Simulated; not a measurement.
## HBAl, doublet: reading a ladder of total energies

Geometry: that of the HBAl, quartet, kept fixed. The quartet lies 0.4 eV lower here.

```xyz
3

B     0.0000    0.0000    0.2519
Al    0.0000    0.0000   -1.6889
H     0.0000    0.0000    1.4370
```

Basis 6-31G. Only valence electrons are correlated (noble-gas cores frozen), which leaves 7 electrons in 18 orbitals. Prefix R: restricted or restricted open-shell reference.

Full CI is exact within this basis and frozen core; it isn't the basis-set limit.

RCCSD has a T1 diagnostic of 0.019 and a largest doubles amplitude of 0.12.

Runs differ by some tens of microhartree through their thresholds and, for an open shell, their frozen cores, so steps under 0.03 kcal/mol mean nothing.

```tsv
level	total energy (hartree)
RHF	-267.013598
RMP2	-267.073416
RCCSD	-267.100419
RCCSD(T)	-267.102127
RCCSDT	-267.102981
RCCSDT(Q)	-267.103096
RCCSDTQ	-267.103144
full CI	-267.103150
```

Task: What is the correlation energy at full CI, and what share of it do RMP2 and RCCSD(T) recover?

Result: E(corr) = -267.103150 − (-267.013598) = -0.089552 hartree = -2.437 eV. RMP2: -0.059818 / -0.089552 = 66.80 %. RCCSD(T): -0.088529 / -0.089552 = 98.86 %.

Task: By how many kcal/mol does RCCSD(T) miss full CI (1 hartree = 627.509 kcal/mol), and which steps make up the rest?

Result: -267.102127 − (-267.103150) = 0.001023 hartree = 0.64 kcal/mol. Steps: RCCSDT − RCCSD(T) = -0.54, RCCSDT(Q) − RCCSDT = -0.07, RCCSDTQ − RCCSDT(Q) = -0.03, full CI − RCCSDTQ = 0.00 kcal/mol. That is within 1 kcal/mol of the reference in this basis, which itself misses far more of the correlation at the basis-set limit.

Timing: 157 timed runs behind this (inputs of 3 atoms) needed 0.15 to 37 s of wall time each (median 1.5 s), on one thread of Arm Neoverse V2. Of these: CCSD(T)/6-31G (14 runs), 0.45 to 2.3 s each; CCSDT(Q)/6-31G (14 runs), 1.5 to 4.9 s each; CCSDTQ/6-31G (14 runs), 6.5 to 37 s each. Launch command: `dft run in.yaml --threads 1 --pin off --events-out ev --progress --plain --max-ram 2393MiB`. The times give a sense of scale, and aren't a controlled comparison. The hosts were shared with other jobs. The program was a development build.
